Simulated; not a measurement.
**Voigt–Reuss–Hill shear modulus of rock-salt RbCl at several levels of theory**

No measured value is used here.

```
level (code)     value (GPa)  cell (Å³/atom)
---------------  -----------  --------------
LDA      (withheld)           32.43
PBE             7.7           37.57
PBEsol          8.4           35.00
HSE06           8.0           36.91
PBE0            8.0           36.84
```

Fill in the missing entries.


- LDA, value (GPa): 9.8

Each level is taken at its own relaxed cell. The program's density-functional and Hartree–Fock values are scalar-relativistic unless marked +SOC, with PAW data made under PBE.
